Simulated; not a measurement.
Input (RI-MP2/cc-pVQZ):
A basis named .json is the Basis Set Exchange file of that set.

Input:
```yaml
crystal:
  periodic: [false, false, false]
  atoms:
    - {symbol: O, position_ang: [0.67531939, 0.08570826, 1.21578690]}
    - {symbol: C, position_ang: [0.06089834, 0.12797473, 0.10750752]}
    - {symbol: C, position_ang: [-0.32763936, 1.24106744, -0.61255944]}
    - {symbol: C, position_ang: [-0.29036899, -1.24656785, -0.50134071]}
    - {symbol: H, position_ang: [-0.90767409, -1.80678104, 0.20937975]}
    - {symbol: H, position_ang: [-0.85220183, 1.15134108, -1.55652673]}
    - {symbol: H, position_ang: [-0.11097141, 2.23680331, -0.23962904]}
    - {symbol: H, position_ang: [0.63084779, -1.82189023, -0.64414044]}
    - {symbol: H, position_ang: [-0.81989546, -1.17998507, -1.45702293]}
basis:
  gaussian:
    orbitals: cc-pVQZ
    fitting: {mean_field: def2-universal-jkfit, correlation: cc-pVQZ-RIFIT.json}
total_charge: -1
magnetization: {spin_polarized: false}
correlation: {method: mp2, electrons: outside_noble_gas}
```

Output:

```
Functional definition: HF
integrals: 0.46 GiB planned
392 factors; integrals over basis functions are off by at most 3.9e0 eV
mean field: 1.11 GiB planned
mean field evaluation 1: about -5206.4056 eV, gradient 3.2e1 eV
mean field evaluation 2: about -5208.5123 eV, gradient 1.6e1 eV
mean field evaluation 4: about -5209.0209 eV, gradient 1.3e0 eV
mean field evaluation 8: about -5209.0262 eV, gradient 2.8e-6 eV
mean field -5209.02618723 eV, -191.4281815760 hartree, gradient 2.8e-6 eV, S^2 0.000000; 0 other end points of the search recorded, 0 dependent functions left out
4 core orbitals not correlated
803 factors; their error is unknown
reference -5209.02618723 eV, -191.4281815760 hartree; 12, 12 occupied and 354, 354 virtual orbitals, 803 factors
second order -22.00579776 eV of doubles, -0.00000000 eV of singles
Total energy: -5231.03198499 eV, -192.2368797276 hartree
```

It need not be the lowest isomer of its formula. Whether it binds its extra electron was not tested at this geometry.
